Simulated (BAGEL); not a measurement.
**doublet C5HN+: a first try and a second**

Wanted: a single-point energy of doublet C5HN+, ROHF/def2-SVP (density fitting with qzvpp-jkfit).

Program for the calculation: BAGEL 1.2.2.

15 further runs of the same task are left out: 9 that didn't finish, 6 set aside as unsound or not needed.

## Step 1: Starting point

C5HN+: 7 atoms, total charge +1, spin state doublet. SMILES of the parent species: `C#CC#CC#N`. The shape is that of a GFN2-xTB optimisation. That shape belongs to the parent species and isn't relaxed for this state.

Bond lengths: C1–C2 1.207 Å, C2–C3 1.350 Å, C3–C4 1.216 Å, C4–C5 1.355 Å, C5–N6 1.151 Å, C1–H7 1.049 Å. Angles: C1–C2–C3 179.4°, C2–C3–C4 179.8°, C3–C4–C5 179.4°, C4–C5–N6 179.8°, C2–C1–H7 179.6°.

## Step 2: The input as first written

Input file job.json:

```json
{ "bagel": [

{
  "title": "molecule",
  "basis": "svp",
  "df_basis": "qzvpp-jkfit",
  "angstrom": true,
  "geometry": [
    { "atom": "C", "xyz": [       1.512020,      -1.180560,      -1.689380 ] },
    { "atom": "C", "xyz": [       0.789280,      -0.627800,      -0.896910 ] },
    { "atom": "C", "xyz": [      -0.008070,      -0.005770,      -0.003000 ] },
    { "atom": "C", "xyz": [      -0.724000,       0.554310,       0.805470 ] },
    { "atom": "C", "xyz": [      -1.515250,       1.191580,       1.702190 ] },
    { "atom": "N", "xyz": [      -2.188220,       1.729710,       2.464810 ] },
    { "atom": "H", "xyz": [       2.134240,      -1.661470,      -2.383180 ] }
  ]
},

{
  "title": "uhf",
  "charge": 1,
  "nopen": 1
},

{
  "title": "print",
  "file": "orbitals.molden",
  "orbitals": true
}

]}
```

Started as:

```bash
$ BAGEL_NUM_THREADS=1 BAGEL job.json > job.out
```

Log:

```text
* using 1 threads per process

  ===============================================================
  ===============================================================

  *** Geometry ***

  { "atom" : "C", "xyz" : [      2.857304,     -2.230935,     -3.192466 ] },
  { "atom" : "C", "xyz" : [      1.491523,     -1.186370,     -1.694914 ] },
  { "atom" : "C", "xyz" : [     -0.015250,     -0.010904,     -0.005669 ] },
  { "atom" : "C", "xyz" : [     -1.368162,      1.047494,      1.522118 ] },
  { "atom" : "C", "xyz" : [     -2.863408,      2.251760,      3.216673 ] },
  { "atom" : "N", "xyz" : [     -4.135137,      3.268678,      4.657816 ] },
  { "atom" : "H", "xyz" : [      4.033129,     -3.139723,     -4.503558 ] },

  Number of auxiliary basis functions:      470

  Since a DF basis is specified, we compute 2- and 3-index integrals:
    o Being stored without compression. Storage requirement is 0.030 GB

  Number of basis functions:       89
  Number of electrons      :       38

    * METHOD: MOLECULE                             0.16

  *** Open-shell HF ***

  === Nuclear Repulsion ===
   144.5996590452

      * DIIS with orbital gradients will be used.

  === UHF iteration (svp) ===
      0       -243.50492912          0.03127458           0.09
      1       -243.58338204          0.02703960           0.09
      2       -243.58790183          0.02721397           0.09
      3       -243.68114431          0.00184443           0.08
      4       -243.68378914          0.00083174           0.09
      5       -243.68486979          0.00035509           0.08
      6       -243.68555364          0.00024111           0.09
      7       -243.68621282          0.00024283           0.08
      8       -243.68680713          0.00021505           0.08
      9       -243.68781072          0.00016138           0.08
[... 86 lines of this table left out ...]
     96       -243.68835491          0.00006654           0.08
     97       -243.68792110          0.00003285           0.08
     98       -243.68781727          0.00004359           0.08
     99       -243.68761177          0.00006077           0.08
    * Max iteration reached in SCF.

    * S^2 (UHF) is 1.1292

    * Permanent dipole moment:
           (   -1.527246,     1.202888,     1.715875) a.u.

    * METHOD: UHF                                  8.23

    * METHOD: PRINT                                0.01

  ===============================================================
```

Wall time 8.7 s (1 thread of Intel Xeon 6975P-C (Granite Rapids), shared host); peak memory 0.12 GiB.

## Step 3: What went wrong

No converged result was reached.

Among its listed settings the sound run differs in this, and the input shows the rest: reference ROHF in place of UHF. The next try takes another reference, ROHF in place of UHF: a different method, not a cure for the first.

## Step 4: The mended input

Input file input.json:

```json
{ "bagel": [

{
  "title": "molecule",
  "basis": "svp",
  "df_basis": "qzvpp-jkfit",
  "angstrom": "true",
  "geometry": [
    { "atom": "C", "xyz": [       1.512020,      -1.180560,      -1.689380 ] },
    { "atom": "C", "xyz": [       0.789280,      -0.627800,      -0.896910 ] },
    { "atom": "C", "xyz": [      -0.008070,      -0.005770,      -0.003000 ] },
    { "atom": "C", "xyz": [      -0.724000,       0.554310,       0.805470 ] },
    { "atom": "C", "xyz": [      -1.515250,       1.191580,       1.702190 ] },
    { "atom": "N", "xyz": [      -2.188220,       1.729710,       2.464810 ] },
    { "atom": "H", "xyz": [       2.134240,      -1.661470,      -2.383180 ] }
  ]
},

{
  "title": "rohf",
  "charge": 1,
  "nopen": 1
},

{
  "title": "print",
  "file": "orbitals.molden",
  "orbitals": "true"
}

]}
```

Started as:

```bash
$ BAGEL_NUM_THREADS=1 BAGEL input.json > input.out
```

Log:

```text
* using 1 threads per process

  ===============================================================
  ===============================================================

  *** Geometry ***

  { "atom" : "C", "xyz" : [      2.857304,     -2.230935,     -3.192466 ] },
  { "atom" : "C", "xyz" : [      1.491523,     -1.186370,     -1.694914 ] },
  { "atom" : "C", "xyz" : [     -0.015250,     -0.010904,     -0.005669 ] },
  { "atom" : "C", "xyz" : [     -1.368162,      1.047494,      1.522118 ] },
  { "atom" : "C", "xyz" : [     -2.863408,      2.251760,      3.216673 ] },
  { "atom" : "N", "xyz" : [     -4.135137,      3.268678,      4.657816 ] },
  { "atom" : "H", "xyz" : [      4.033129,     -3.139723,     -4.503558 ] },

  Number of auxiliary basis functions:      470

  Since a DF basis is specified, we compute 2- and 3-index integrals:
    o Being stored without compression. Storage requirement is 0.030 GB

  Number of basis functions:       89
  Number of electrons      :       38

    * METHOD: MOLECULE                             0.15

  *** Open-shell HF ***

  === Nuclear Repulsion ===
   144.5996590452

      * DIIS with orbital gradients will be used.

  === ROHF iteration (svp) ===
      0       -243.50492912          0.03127458           0.08
      1       -243.57228211          0.02735007           0.08
      2       -243.56856807          0.02815767           0.08
      3       -243.66834435          0.00202784           0.08
      4       -243.66912078          0.00104153           0.08
      5       -243.66940760          0.00035549           0.08
      6       -243.66949274          0.00020997           0.08
      7       -243.66951949          0.00010989           0.08
      8       -243.66953174          0.00005401           0.10
      9       -243.66953703          0.00004600           0.08
[... 25 lines of this table left out ...]
     35       -243.66959841          0.00000002           0.09
     36       -243.66959841          0.00000002           0.09
     37       -243.66959840          0.00000001           0.09
     38       -243.66959840          0.00000001           0.08
    * SCF iteration converged.

    * S^2 (ROHF) is 0.7500

    * Permanent dipole moment:
           (   -1.602873,     1.261879,     1.799868) a.u.

    * METHOD: ROHF                                 3.33

    * METHOD: PRINT                                0.01

  ===============================================================
```

It took 3.9 s on 1 thread of Intel Xeon 6975P-C (Granite Rapids), shared host; peak memory 0.12 GiB.

## Step 5: Results

At ROHF/def2-SVP (density fitting with qzvpp-jkfit):

```
    quantity          value
total energy  -243.66960 Eh
        ⟨S²⟩          0.750
```
